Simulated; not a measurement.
Results of G0W0@PBEsol (hard PAW, contour deformation) for GeS (Pnma, No. 62).

The same calculation (at the measured cell, 20.476 Å³/atom) with different numerical settings; throughout: k mesh 1×2×2:

```
run  response cutoff (eV)  empty bands  quasiparticle gap on the mesh (eV)  quasiparticle gap at Γ (eV)   rough time
---  --------------------  -----------  ----------------------------------  ---------------------------  -----------
1                      70          400                               1.297                        1.297   2 core-min
2                     105          735                               1.375                        1.375   8 core-min
3                     140         1132                               1.417                        1.417  20 core-min
4                     175         1582                               1.445                        1.445  30 core-min
5                     210         2080                               1.460                        1.460  50 core-min
```

In the column quasiparticle gap on the mesh (eV) the first row differs from the last by -0.163 and the next to last by -0.015.

The last row is no converged limit: other settings stay fixed.

Spin–orbit coupling is not included.

Note: filled d or f shells below the valence bands can shift G0W0 gaps through exchange with them, which wasn't tested here.
